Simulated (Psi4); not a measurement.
# TPSS/cc-pVTZ run of CH2O2 (formic acid)

Aim: the energy change on altering one bond length of CH2O2 (formic acid) at TPSS/cc-pVTZ, from 2 runs. 

Program for the calculation: Psi4 1.11.

2 further runs of the same task are left out: 2 set aside as unsound or not needed.

**1. Starting point**

CH2O2: 5 atoms, total charge 0, spin state singlet. As SMILES, `O=CO`. The coordinates come from a PBE0-D4/def2-TZVP relaxation. This is one conformer, not always the lowest.

Bond lengths: O1–C2 1.194 Å, C2–O3 1.335 Å, C2–H4 1.099 Å, O3–H5 0.969 Å. Angles: O1–C2–O3 125.1°, O1–C2–H4 125.1°, O3–C2–H4 109.8°, C2–O3–H5 107.3°.

**2. The energy at TPSS/cc-pVTZ**

job.json reads:

```json
{
 "schema_name": "qcschema_input",
 "schema_version": 1,
 "molecule": {
  "schema_name": "qcschema_molecule",
  "schema_version": 2,
  "symbols": ["O", "C", "O", "H", "H"],
  "geometry": [-0.73156967, -0.80449421, 2.2777058, -0.43629997, -0.6561696, 0.04537232, 0.86356704, 1.15898793, -1.13011291, -1.19387227, -1.99371775, -1.35126756, 1.49815597, 2.29537473, 0.15830236],
  "molecular_charge": 0,
  "molecular_multiplicity": 1,
  "fix_symmetry": "c1",
  "fix_com": true,
  "fix_orientation": true
 },
 "driver": "energy",
 "model": {
  "method": "tpss",
  "basis": "cc-pVTZ"
 },
 "keywords": {
  "reference": "rks",
  "puream": true,
  "e_convergence": 1e-09,
  "d_convergence": 1e-08,
  "scf_type": "pk",
  "dft_radial_points": 99,
  "dft_spherical_points": 590
 }
}
```

Command:

```sh
$ psi4 --qcschema job.json -n 1 --memory 1600MB
```

stdout:

```text
[...]
  Running in c1 symmetry.
[...]
  Nuclear repulsion =   70.552438802633219
[...]
  Multiplicity = 1
[...]
  Nalpha       = 12
  Nbeta        = 12
[...]
    Number of basis functions: 118
[...]
   @RKS iter   1:  -189.64626471537201   -1.64602e-01   6.65679e-03 ADIIS/DIIS
[...]
   @RKS iter  11:  -189.86015988512639   -1.76215e-12   2.76484e-09 DIIS
[...]
    Orbital Energies [Eh]
    ---------------------
    Doubly Occupied:
       1A    -18.945486     2A    -18.885340     3A    -10.118617
       4A     -1.053714     5A     -0.967112     6A     -0.621158
       7A     -0.478387     8A     -0.443850     9A     -0.412254
      10A     -0.364840    11A     -0.297527    12A     -0.251856
[...]
  @RKS Final Energy:  -189.86015988512639
   => Energetics <=
    Nuclear Repulsion Energy =             70.5524388026332190
    One-Electron Energy =                -399.1391176619259227
    Two-Electron Energy =                 162.1088847565513333
    DFT Exchange-Correlation Energy =     -23.3823657823850226
    Empirical Dispersion Energy =           0.0000000000000000
    VV10 Nonlocal Energy =                  0.0000000000000000
    Total Energy =                       -189.8601598851263930
[...]
 Multipole Moments:
 ------------------------------------------------------------------------------------
     Multipole            Electronic (a.u.)      Nuclear  (a.u.)        Total (a.u.)
 ------------------------------------------------------------------------------------
 L = 1.  Multiply by 2.5417464519 to convert [e a0] to [Debye]
 Dipole X            :          1.4857951           -1.2575372            0.2282579
 Dipole Y            :          1.0825183           -0.7994109            0.2831075
 Dipole Z            :         -8.7318957            8.2600118           -0.4718839
 Magnitude           :                                                    0.5957566
[...]
```

The result, in JSON:

```text
{
 "driver": "energy",
 "model": {
  "method": "tpss",
  "basis": "cc-pVTZ"
 },
 "success": true,
 "return_result": -189.8601598851264,
 "properties": {
  "calcinfo_nbasis": 118,
  "calcinfo_nmo": 118,
  "calcinfo_nalpha": 12,
  "calcinfo_nbeta": 12,
  "calcinfo_natom": 5,
  "nuclear_repulsion_energy": 70.55243880263322,
  "return_energy": -189.8601598851264,
  "scf_one_electron_energy": -399.1391176619259,
  "scf_two_electron_energy": 162.10888475655133,
  "scf_xc_energy": -23.382365782385023,
  "scf_dipole_moment": [0.22825790373359478, 0.28310747370042, -0.4718838925478881],
  "scf_total_energy": -189.8601598851264,
  "scf_iterations": 11
 }
}
```

Run time: 71 s. Hardware: 1 thread of Intel Xeon Platinum 8259CL at 2.50GHz (Skylake/Cascade Lake), shared host; peak memory 0.73 GiB.

**3. The distorted shape, same level**

job.json reads:

```json
{
 "schema_name": "qcschema_input",
 "schema_version": 1,
 "molecule": {
  "schema_name": "qcschema_molecule",
  "schema_version": 2,
  "symbols": ["O", "C", "O", "H", "H"],
  "geometry": [-1.0488528, -1.37266682, 1.63352084, -0.75358309, -1.22434222, -0.59881263, 0.54628392, 0.59081531, -1.77429787, -1.5111554, -2.56189037, -1.99545252, 1.49815597, 2.29537473, 0.15830236],
  "molecular_charge": 0,
  "molecular_multiplicity": 1,
  "fix_symmetry": "c1",
  "fix_com": true,
  "fix_orientation": true
 },
 "driver": "energy",
 "model": {
  "method": "tpss",
  "basis": "cc-pVTZ"
 },
 "keywords": {
  "puream": true,
  "e_convergence": 1e-09,
  "d_convergence": 1e-08,
  "scf_type": "pk",
  "dft_radial_points": 99,
  "dft_spherical_points": 590,
  "scf_properties": ["WIBERG_LOWDIN_INDICES", "LOWDIN_CHARGES", "DIPOLE"]
 }
}
```

Command:

```sh
$ psi4 --qcschema job.json -n 1 --memory 1600MB
```

stdout:

```text
[...]
  Running in c1 symmetry.
[...]
  Nuclear repulsion =   68.653773953292088
[...]
  Multiplicity = 1
[...]
  Nalpha       = 12
  Nbeta        = 12
[...]
    Number of basis functions: 118
[...]
   @RKS iter   1:  -189.51593876971208   -1.97454e-01   6.85710e-03 DIIS/ADIIS
[...]
   @RKS iter  12:  -189.78552336705468   -4.93401e-11   6.40421e-09 DIIS
[...]
    Orbital Energies [Eh]
    ---------------------
    Doubly Occupied:
       1A    -18.956176     2A    -18.885180     3A    -10.115409
       4A     -1.026528     5A     -0.943895     6A     -0.575049
       7A     -0.457015     8A     -0.426872     9A     -0.403578
      10A     -0.347673    11A     -0.286613    12A     -0.250377
[...]
  @RKS Final Energy:  -189.78552336705468
   => Energetics <=
    Nuclear Repulsion Energy =             68.6537739532920881
    One-Electron Energy =                -395.6262216620791605
    Two-Electron Energy =                 160.4191693076192848
    DFT Exchange-Correlation Energy =     -23.2322449658868990
    Empirical Dispersion Energy =           0.0000000000000000
    VV10 Nonlocal Energy =                  0.0000000000000000
    Total Energy =                       -189.7855233670546795
[...]
 Multipole Moments:
 ------------------------------------------------------------------------------------
     Multipole            Electronic (a.u.)      Nuclear  (a.u.)        Total (a.u.)
 ------------------------------------------------------------------------------------
 L = 1.  Multiply by 2.5417464519 to convert [e a0] to [Debye]
 Dipole X            :          8.7855766           -8.5550490            0.2305276
 Dipole Y            :         14.1665370          -13.8673810            0.2991560
 Dipole Z            :          6.1781415           -6.5562422           -0.3781007
 Magnitude           :                                                    0.5344131
[...]
```

The result, in JSON:

```text
{
 "driver": "energy",
 "model": {
  "method": "tpss",
  "basis": "cc-pVTZ"
 },
 "success": true,
 "return_result": -189.78552336705468,
 "properties": {
  "calcinfo_nbasis": 118,
  "calcinfo_nmo": 118,
  "calcinfo_nalpha": 12,
  "calcinfo_nbeta": 12,
  "calcinfo_natom": 5,
  "nuclear_repulsion_energy": 68.65377395329209,
  "return_energy": -189.78552336705468,
  "scf_one_electron_energy": -395.62622166207916,
  "scf_two_electron_energy": 160.41916930761928,
  "scf_xc_energy": -23.2322449658869,
  "scf_dipole_moment": [0.2305275829881932, 0.299155966180205, -0.37810067417799953],
  "scf_total_energy": -189.78552336705468,
  "scf_iterations": 12
 }
}
```

Run time: 79 s. Hardware: 1 thread of Intel Xeon Platinum 8259CL at 2.50GHz (Skylake/Cascade Lake), shared host; peak memory 0.72 GiB.

**4. Summary of results**

Level: TPSS/cc-pVTZ.

| quantity | value |
| --- | --- |
| first shape: total energy | -189.86016 Eh |
| first shape: dipole moment | 1.51 D |
| first shape: HOMO energy | -6.85 eV |
| first shape: LUMO energy | -0.99 eV |
| first shape: HOMO–LUMO gap | 5.87 eV |
| distorted shape: total energy | -189.78552 Eh |
| distorted shape: dipole moment | 1.36 D |
| distorted shape: HOMO energy | -6.81 eV |
| distorted shape: LUMO energy | -3.41 eV |
| distorted shape: HOMO–LUMO gap | 3.40 eV |
| energy change with the O3–H5 bond stretched from 0.969 to 1.454 Å | 2.031 eV |

In words: One bond (distorted shape) is far stretched, which a spin-restricted single reference describes badly; a broken-symmetry solution may lie lower. With the O3–H5 bond stretched from 0.969 to 1.454 Å the energy rises by 2.03 eV (47 kcal/mol). The first shape isn't relaxed at this level, so the change isn't measured from a minimum. A restricted reference can't describe the breaking bond well at this length.
